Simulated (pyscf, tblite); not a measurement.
**Routes from HB=O + H₂C=CH₂**

Candidate steps break at most two bonds and form at most two. Each was searched with GFN2-xTB (tblite) first. Single points on ωB97X-D3(BJ)/def2-SVP structures (PySCF, gas phase). Energies: ωB97M-D3(BJ)/def2-TZVP, eV, from the separated reactants, singlet surface; ΔG‡ with ideal gas, 1 atm, RRHO with modes under 100 cm⁻¹ raised to 100, one conformer, R ln 2 for chiral ones without a mode under 150 cm⁻¹.

| products | type | ΔE‡ | ΔE | ΔG‡ 298 K | ΔG‡ 900 K | ν‡ (cm⁻¹) |
|---|---|---|---|---|---|---|
| cyclic C₂H₅BO (SMILES B1CCO1) | cycloaddition | 1.44 | -0.17 | 1.90 | 2.78 | 582i |
| H₃C–CH₂–B=O | addition across a multiple bond or ene-type step | 2.01 | -1.69 | 2.46 | 3.36 | 911i |
| H₂C=CH–BH–OH | addition across a multiple bond or ene-type step | 2.05 | -0.68 | 2.38 | 3.20 | 1733i |
| H₂B–OH + HC≡CH | concerted two-bond exchange | 2.81 | +1.55 | 3.06 | 3.91 | 1378i |
| H₂C=CH–B=O + H₂ | four-centre exchange | 2.91 | +0.03 | 3.23 | 4.05 | 1708i |
| H₂B–O–CH=CH₂ | addition across a multiple bond or ene-type step | 3.29 | +0.16 | 3.64 | 4.49 | 1140i |

Row 2: On the product side the descent ends in a point that may be a rotor saddle (no frequency run), 0.11 eV over the lowest minimum found and 3.63 eV under the saddle at ωB97X-D3(BJ)/def2-TZVP. Row 3: On the product side the descent ends in a point that may be a rotor saddle (no frequency run), 0.07 eV over the lowest minimum found and 2.72 eV under the saddle at ωB97X-D3(BJ)/def2-TZVP. Row 4: On the product side the descent ends in a complex, 0.18 eV under the separated species and 1.44 eV under the saddle at ωB97X-D3(BJ)/def2-TZVP. 

Candidates for which no direct saddle was found, with how the search ended (this doesn't prove that none exists):
- BH + SMILES C1CO1: products over 85 kcal/mol up at GFN2-xTB; not searched further
- SMILES B1CO1 + CH₂: products over 85 kcal/mol up at GFN2-xTB; not searched further

Plain bond fissions and candidates not yet searched are not listed, and one of them may be faster. Each barrier is that of the saddle found; lower ones may exist.
